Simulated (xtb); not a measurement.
# C2HS (SMILES [CH]=C=S): GFN2-xTB

Aim: the energy difference between two shapes of C2HS at GFN2-xTB, from 2 runs. 

The calculation is run with xtb 6.7.1.

4 further runs of the same task are left out: 2 that didn't finish, 2 set aside as unsound or not needed.

## 1. The structure to begin with

C2HS: 4 atoms, total charge 0, spin state doublet. SMILES: `[CH]=C=S`. The shape is that of a GFN2-xTB optimisation.

Bond lengths: C1–C2 1.217 Å, C2–S3 1.627 Å, C1–H4 1.049 Å. Angles: C1–C2–S3 179.6°, C2–C1–H4 178.1°.

## 2. Energy and forces at GFN2-xTB

geom.xyz

```xyz
4

C     -0.33266000     0.58606000    -0.33658000
C      0.20299000    -0.37014000     0.19319000
S      0.91221000    -1.64609000     0.91153000
H     -0.78253000     1.43018000    -0.76814000
```

Command:

```
xtb --json --gfn 2 --grad -c 0 --uhf 1 -P 1 -- geom.xyz | tee geom.out
```

Log:

```text
* xtb version 6.7.1
[...]
          :  # basis functions                  19          :
[...]
          :  # electrons                        15          :
[...]
          :  Hamiltonian                  GFN2-xTB          :
[...]
          :  net charge                          0          :
          :  unpaired electrons                  1          :
[...]
   *** convergence criteria satisfied after 10 iterations ***
[...]
         ::                     SUMMARY                     ::
         :::::::::::::::::::::::::::::::::::::::::::::::::::::
         :: total energy              -7.921903434354 Eh    ::
         :: gradient norm              0.001388010037 Eh/a0 ::
         :: HOMO-LUMO gap              5.183858824653 eV    ::
         ::.................................................::
         :: SCC energy                -8.071860125699 Eh    ::
         :: -> isotropic ES            0.001181133963 Eh    ::
         :: -> anisotropic ES         -0.000364837846 Eh    ::
         :: -> anisotropic XC          0.007967382022 Eh    ::
         :: -> dispersion             -0.001703553163 Eh    ::
         :: repulsion energy           0.149956691345 Eh    ::
         :: add. restraining           0.000000000000 Eh    ::
         :: total charge               0.000000000000 e     ::
         :::::::::::::::::::::::::::::::::::::::::::::::::::::
[...]
         8        1.4999           -0.3864095             -10.5147 (HOMO)
         9                         -0.1959062              -5.3309 (LUMO)
[...]
     #   Z          covCN         q      C6AA      α(0)
     1   6          1.923    -0.085    33.436     9.338
     2   6          1.957     0.050    29.805     8.816
     3  16          0.990    -0.068   141.959    20.152
     4   1          0.928     0.103     1.755     2.072
[...]
     #   Z sym  total        # sym  WBO       # sym  WBO       # sym  WBO
 ---------------------------------------------------------------------------
     1   6      3.664 --     2      2.541     4      0.965     3      0.158
     2   6      3.942 --     1      2.541     3      1.393
     3  16      1.569 --     2      1.393     1      0.158
     4   1      0.989 --     1      0.965
 ---------------------------------------------------------------------------
[...]
molecular dipole:
                 x           y           z       tot (Debye)
 q only:       -0.197       0.361      -0.194
   full:       -0.273       0.502      -0.270       1.606
molecular quadrupole (traceless):
[...]
          | TOTAL ENERGY               -7.921903434354 Eh   |
          | GRADIENT NORM               0.001388010037 Eh/α |
          | HOMO-LUMO GAP               5.183858824653 eV   |
           -------------------------------------------------
[...]
```

Standard error:

```text
normal termination of xtb
```

Wall time 0.017 s (1 thread of Arm Neoverse V2, shared host).

## 3. The distorted shape: the charge distribution at GFN2-xTB

geo.gen

```
4 C
 C S H
   1  1     -0.31755400      0.55585000     -0.31051800
   2  1      0.19500500     -0.41168500      0.19819400
   3  2      0.94326700     -1.65390500      0.84648500
   4  3     -0.78645300      1.40045600     -0.76818000
```

Command:

```
xtb geo.gen -u 1 --lmo --gfn 2 > run.log
```

Log:

```text
* xtb version 6.7.1
[...]
          :  # basis functions                  19          :
[...]
          :  # electrons                        15          :
[...]
          :  Hamiltonian                  GFN2-xTB          :
[...]
          :  net charge                          0          :
          :  unpaired electrons                  1          :
[...]
   *** convergence criteria satisfied after 10 iterations ***
[...]
         ::                     SUMMARY                     ::
         :::::::::::::::::::::::::::::::::::::::::::::::::::::
         :: total energy              -7.920309375911 Eh    ::
         :: gradient norm              0.051472111154 Eh/a0 ::
         :: HOMO-LUMO gap              5.268384308369 eV    ::
         ::.................................................::
         :: SCC energy                -8.081470369320 Eh    ::
         :: -> isotropic ES            0.001169508270 Eh    ::
         :: -> anisotropic ES         -0.000247452086 Eh    ::
         :: -> anisotropic XC          0.007800474658 Eh    ::
         :: -> dispersion             -0.001710514048 Eh    ::
         :: repulsion energy           0.161160993409 Eh    ::
         :: add. restraining           0.000000000000 Eh    ::
         :: total charge              -0.000000000000 e     ::
         :::::::::::::::::::::::::::::::::::::::::::::::::::::
[...]
         8        1.4995           -0.3854391             -10.4883 (HOMO)
         9                         -0.1918296              -5.2199 (LUMO)
[...]
     #   Z          covCN         q      C6AA      α(0)
     1   6          1.932    -0.088    33.510     9.348
     2   6          1.957     0.055    29.674     8.797
     3  16          1.001    -0.067   141.921    20.149
     4   1          0.927     0.100     1.787     2.090
[...]
     #   Z sym  total        # sym  WBO       # sym  WBO       # sym  WBO
 ---------------------------------------------------------------------------
     1   6      3.637 --     2      2.506     4      0.965     3      0.167
     2   6      3.943 --     1      2.506     3      1.430
     3  16      1.614 --     2      1.430     1      0.167
     4   1      0.990 --     1      0.965
 ---------------------------------------------------------------------------
[...]
molecular dipole:
                 x           y           z       tot (Debye)
 q only:       -0.194       0.337      -0.179
   full:       -0.291       0.501      -0.267       1.622
molecular quadrupole (traceless):
[...]
          | TOTAL ENERGY               -7.920309375911 Eh   |
          | GRADIENT NORM               0.051472111154 Eh/α |
          | HOMO-LUMO GAP               5.268384308369 eV   |
           -------------------------------------------------
[...]
```

Standard error:

```text
normal termination of xtb
```

It also wrote xtblmoinfo:

```text
4
 6       -0.6000900898        1.0504042664       -0.5867939768 -0.8808694329E-01
 6        0.3685060429       -0.7779718996        0.3745323795  0.5516747308E-01
16        1.7825162924       -3.1254274861        1.5996248186 -0.6683370174E-01
 1       -1.4861807799        2.6464782896       -1.4516498144  0.9975317196E-01
    8    0.63807110   -0.19158063   -0.38544093   -8.08147027
 1        1.0234602690       -1.8979632854        0.9623360038
 1       -1.1532139778        2.0449993610       -1.1231437922
 3       -0.6826107502       -0.0466822274       -0.0249279290
 3        0.1308241487        0.0795912147       -0.6499424577
 3        0.1089921072        0.5528370142        0.2659023106
 2        1.0574967861       -3.4585270882        1.9032752514
 2        2.0794367790       -3.3643908501        0.8324946165
 2        2.2558910847       -2.6041517258        2.0876386166
  0.290359  0.027180  0.682444  0.000017
  0.385840  0.392518  0.221506  0.000136
```

Run time: 0.034 s. Hardware: 1 thread of Arm Neoverse V2, shared host.

Atomic charges (e):

```tsv
atom	Mulliken
C1	-0.088
C2	+0.055
S3	-0.067
H4	+0.100
```

## 4. Results

At GFN2-xTB:

| quantity | value |
| --- | --- |
| first shape: total energy | -7.92190 Eh |
| first shape: dipole moment | 1.61 D |
| first shape: HOMO energy (partly filled) | -10.51 eV |
| first shape: LUMO energy | -5.33 eV |
| first shape: dispersion energy | -4.47 kJ/mol |
| first shape: largest force on an atom | 0.048 eV/Å |
| first shape: mean polarisability (D4 model) | 40.4 bohr³ |
| distorted shape: total energy | -7.92031 Eh |
| distorted shape: dipole moment | 1.62 D |
| distorted shape: HOMO energy (partly filled) | -10.49 eV |
| distorted shape: LUMO energy | -5.22 eV |
| distorted shape: dispersion energy | -4.49 kJ/mol |
| distorted shape: mean polarisability (D4 model) | 40.4 bohr³ |
| energy change with the atoms displaced | 0.043 eV |

With the atoms displaced the energy rises by 0.04 eV (4.2 kJ/mol). Mulliken charges (first shape) run from -0.09 on C1 to +0.10 on H4.
